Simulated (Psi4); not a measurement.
**BHLYP/6-31G(d) (spherical functions) run of C3H6O2 (ethyl formate)**

Aim: the energy change on altering one bond length of C3H6O2 (ethyl formate) at BHLYP/6-31G* (spherical functions), from 2 runs. 

The results are computed with Psi4 1.11.

## Step 1: The structure to begin with

C3H6O2 has 11 atoms, charge 0, and is taken as a singlet. SMILES: `CCOC=O`. Geometry: relaxed at PBE0-D4/def2-TZVP. This is one conformer, not always the lowest.

Bond lengths: C1–C2 1.508 Å, C2–O3 1.438 Å, O3–C4 1.329 Å, C4–O5 1.197 Å, C1–H6 1.092 Å, C1–H7 1.091 Å, C1–H8 1.092 Å, C2–H9 1.091 Å, C2–H10 1.090 Å, C4–H11 1.100 Å. Some angles: C1–C2–O3 111.3°, C2–O3–C4 116.4°, O3–C4–O5 126.3°, C1–C2–H9 111.3°, C1–C2–H10 111.5°, O3–C2–H9 108.7°, O3–C2–H10 104.4°, C2–C1–H6 109.6°, C2–C1–H7 110.8°, C2–C1–H8 110.9°.

## Step 2: The energy at BHLYP/6-31G(d) (spherical functions)

Contents of input.in:

```
memory 1600 mb

molecule molecule1 {
  0 1
  C     -0.299500    -0.524900     1.232400
  C      0.160800     0.664100     0.426200
  O     -0.490700     0.711500    -0.855000
  C      0.057300    -0.014800    -1.824100
  O      1.038300    -0.694200    -1.733000
  H      0.156600    -0.494600     2.224600
  H     -0.004700    -1.457900     0.750600
  H     -1.384300    -0.515300     1.354300
  H      1.240500     0.642300     0.270000
  H     -0.114700     1.603600     0.905800
  H     -0.534200     0.107100    -2.743600
  symmetry c1
  no_reorient
  no_com
}

set {
  basis                6-31G*
  puream               true
  e_convergence        1e-09
  d_convergence        1e-08
  scf_type             pk
  dft_radial_points    99
  dft_spherical_points 590
}

energy_value, wavefunction = energy('bhhlyp', return_wfn=True)
oeprop(wavefunction, 'MAYER_INDICES', 'QUADRUPOLE', 'DIPOLE', title='BHHLYP')
```

On the command line:

```sh
$ psi4 -n 1 input.in input.out
```

input.out:

```text
[...]
  Running in c1 symmetry.
[...]
  Nuclear repulsion =  181.403757946155991
[...]
  Multiplicity = 1
[...]
  Nalpha       = 20
  Nbeta        = 20
[...]
    Number of basis functions: 82
[...]
   @RKS iter   1:  -268.04041198600692   -5.56268e-01   7.87611e-03 ADIIS/DIIS
[...]
   @RKS iter  12:  -268.22480424793127   -9.32232e-12   8.48694e-09 DIIS
[...]
    Orbital Energies [Eh]
    ---------------------
    Doubly Occupied:
       1A    -19.741705     2A    -19.688868     3A    -10.728963
       4A    -10.648588     5A    -10.582910     6A     -1.254093
       7A     -1.162715     8A     -0.888467     9A     -0.769745
      10A     -0.667164    11A     -0.620271    12A     -0.564312
      13A     -0.540830    14A     -0.521253    15A     -0.478163
      16A     -0.453245    17A     -0.443615    18A     -0.411214
      19A     -0.369681    20A     -0.354022
[...]
  @RKS Final Energy:  -268.22480424793127
   => Energetics <=
    Nuclear Repulsion Energy =            181.4037579461559915
    One-Electron Energy =                -724.1595298793322399
    Two-Electron Energy =                 293.0391108175561499
    DFT Exchange-Correlation Energy =     -18.5081431323111794
    Empirical Dispersion Energy =           0.0000000000000000
    VV10 Nonlocal Energy =                  0.0000000000000000
    Total Energy =                       -268.2248042479312744
[...]
 Multipole Moments:
 ------------------------------------------------------------------------------------
     Multipole            Electronic (a.u.)      Nuclear  (a.u.)        Total (a.u.)
 ------------------------------------------------------------------------------------
 L = 1.  Multiply by 2.5417464519 to convert [e a0] to [Debye]
 Dipole X            :         -6.5840287            6.1446335           -0.4393952
 Dipole Y            :         -1.0638461            1.4550891            0.3912430
 Dipole Z            :         36.2418580          -35.7825311            0.4593269
 Magnitude           :                                                    0.7464050
 L = 2.  Multiply by 1.3450342976 to convert [e a0^2] to [Debye ang]
 Quadrupole XX       :        -77.6868532           53.7161937          -23.9706595
 Quadrupole XY       :         22.6174969          -20.6483667            1.9691302
[...]
```

Run time: 14 s. Hardware: 1 thread of Intel Xeon 6975P-C (Granite Rapids), shared host; peak memory 0.96 GiB.

## Step 3: The distorted shape: energy and gradient at BHLYP/6-31G(d) (spherical functions)

Contents of c3h6o2.xyz:

```xyz
11
C3H6O2
C     -0.463918    -0.306986     1.523162
C     -0.003618     0.882014     0.716962
O     -0.655118     0.929414    -0.564238
C      0.057300    -0.014800    -1.824100
O      1.038300    -0.694200    -1.733000
H     -0.007818    -0.276686     2.515362
H     -0.169118    -1.239986     1.041362
H     -1.548718    -0.297386     1.645062
H      1.076082     0.860214     0.560762
H     -0.279118     1.821514     1.196562
H     -0.534200     0.107100    -2.743600
```

Contents of c3h6o2_ase.py:

```python
import numpy as np
from ase.calculators.psi4 import Psi4
from ase.io import read

atoms = read('c3h6o2.xyz')
calc = Psi4(atoms=atoms, method='bhhlyp', basis='6-31G*', memory='1600MB', num_threads=1, charge=0, multiplicity=1, label='psi4-calc', reference='rks')
calc.psi4.set_options({'puream': True, 'e_convergence': 1e-09, 'd_convergence': 1e-08, 'scf_type': 'pk', 'dft_radial_points': 99, 'dft_spherical_points': 590})
atoms.calc = calc

forces = atoms.get_forces()
print(f'energy: {atoms.get_potential_energy():.6f} eV')
print('forces / eV A^-1')
print(np.round(forces, 5))
```

On the command line:

```sh
$ python c3h6o2_ase.py
```

psi4-calc.dat (excerpt; [...] marks lines left out):

```text
[...]
  Running in c1 symmetry.
[...]
  Nuclear repulsion =  169.882802511295239
[...]
  Multiplicity = 1
[...]
  Nalpha       = 20
  Nbeta        = 20
[...]
    Number of basis functions: 82
[...]
   @RKS iter   1:  -267.94585776244628   -9.73273e-01   8.31590e-03 DIIS/ADIIS
[...]
   @RKS iter  13:  -268.15995932567586   -2.50111e-12   4.55905e-09 DIIS
[...]
    Orbital Energies [Eh]
    ---------------------
    Doubly Occupied:
       1A    -19.753097     2A    -19.706366     3A    -10.768738
       4A    -10.628516     5A    -10.569543     6A     -1.238987
       7A     -1.108484     8A     -0.849454     9A     -0.736322
      10A     -0.682497    11A     -0.584670    12A     -0.563354
      13A     -0.520192    14A     -0.503041    15A     -0.482833
      16A     -0.457420    17A     -0.429137    18A     -0.412842
      19A     -0.346278    20A     -0.337097
[...]
  @RKS Final Energy:  -268.15995932567586
   => Energetics <=
    Nuclear Repulsion Energy =            169.8828025112952389
    One-Electron Energy =                -701.4712240058008774
    Two-Electron Energy =                 281.8479181927096420
    DFT Exchange-Correlation Energy =     -18.4194560238798672
    Empirical Dispersion Energy =           0.0000000000000000
    VV10 Nonlocal Energy =                  0.0000000000000000
    Total Energy =                       -268.1599593256758567
[...]
 Multipole Moments:
[...]
  -Total Gradient:
     Atom            X                  Y                   Z
    ------   -----------------  -----------------  -----------------
       1       -0.000320260219     0.001751464567    -0.005370284827
       2        0.001722342591     0.005096410149     0.025228341621
       3       -0.040156660598     0.051100598076     0.067244318910
       4       -0.011994493626    -0.011747133633    -0.062949751054
       5        0.048756385097    -0.038521248906    -0.007350967326
       6        0.001521523789     0.001524052997     0.001749363864
       7        0.001320856649    -0.002381153150    -0.001133874408
       8       -0.003583828250     0.000209023670     0.001281251299
       9        0.001292965791    -0.001007207341    -0.003829391451
      10       -0.001882146298     0.001758515580     0.001274019796
      11        0.003323325961    -0.007787544592    -0.016144849334
[...]
```

Standard output:

```text
energy: -7297.004169 eV
forces / eV A^-1
[[ 0.01647 -0.09006  0.27615]
 [-0.08857 -0.26207 -1.29729]
 [ 2.06494 -2.6277  -3.45784]
 [ 0.61678  0.60406  3.23701]
 [-2.50715  1.98084  0.378  ]
 [-0.07824 -0.07837 -0.08996]
 [-0.06792  0.12244  0.05831]
 [ 0.18429 -0.01075 -0.06588]
 [-0.06649  0.05179  0.19692]
 [ 0.09678 -0.09043 -0.06551]
 [-0.17089  0.40045  0.8302 ]]
```

Wall time 17 s (1 thread of Intel Xeon 6975P-C (Granite Rapids), shared host); peak memory 0.94 GiB.

## Step 4: Results

Level: BHLYP/6-31G* (spherical functions).

| quantity | value |
| --- | --- |
| first shape: total energy | -268.22480 Eh |
| first shape: dipole moment | 1.90 D |
| first shape: HOMO energy | -9.63 eV |
| first shape: LUMO energy | 1.89 eV |
| first shape: HOMO–LUMO gap | 11.53 eV |
| distorted shape: total energy | -268.15996 Eh |
| distorted shape: dipole moment | 0.58 D |
| distorted shape: HOMO energy | -9.17 eV |
| distorted shape: LUMO energy | 0.41 eV |
| distorted shape: HOMO–LUMO gap | 9.59 eV |
| distorted shape: largest force on an atom | 4.809 eV/Å |
| energy change with the O3–C4 bond stretched from 1.329 to 1.728 Å | 1.765 eV |

With the O3–C4 bond stretched from 1.329 to 1.728 Å the energy rises by 1.76 eV (170 kJ/mol). The first shape isn't relaxed at this level, so the change isn't measured from a minimum.
